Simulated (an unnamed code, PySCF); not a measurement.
Molecule: Be₂ (charge 0, singlet). 
Geometry from a B3LYP-D3(BJ)/def2-TZVP (unnamed code) optimisation:
```
Be
Be 1 2.6200
```
Unstable Hartree-Fock reference: [Be].[Be], Be atom. High T1 diagnostic, so coupled cluster is less sure: [Be].[Be].

Quantity: enthalpy of formation at 298 K (from the atomisation energy, B3LYP-D3(BJ)/def2-TZVP harmonic zero-point and thermal terms from PySCF, and the atoms' enthalpies of formation in the G2/97 table; no spin-orbit terms, and no core term in the frozen-core levels), in kcal/mol. Valence correlation only, unless marked. Spin-orbit coupling is left out. Non-relativistic. Basis-set limits of correlation are two-point, X^-3; Hartree-Fock from the larger set.

| level | program | enthalpy of formation at 298 K (kcal/mol) |
|---|---|---|
| revPBE-D3(BJ)/def2-TZVPD | unnamed code + dftd3 | 143.9 |
| PBE0-D4/def2-TZVP | unnamed code + dftd4 | 147.2 |

Predict the CCSD(T)/CBS(def2-TZVPPD,def2-QZVPPD) result (unnamed code).

153.1 kcal/mol
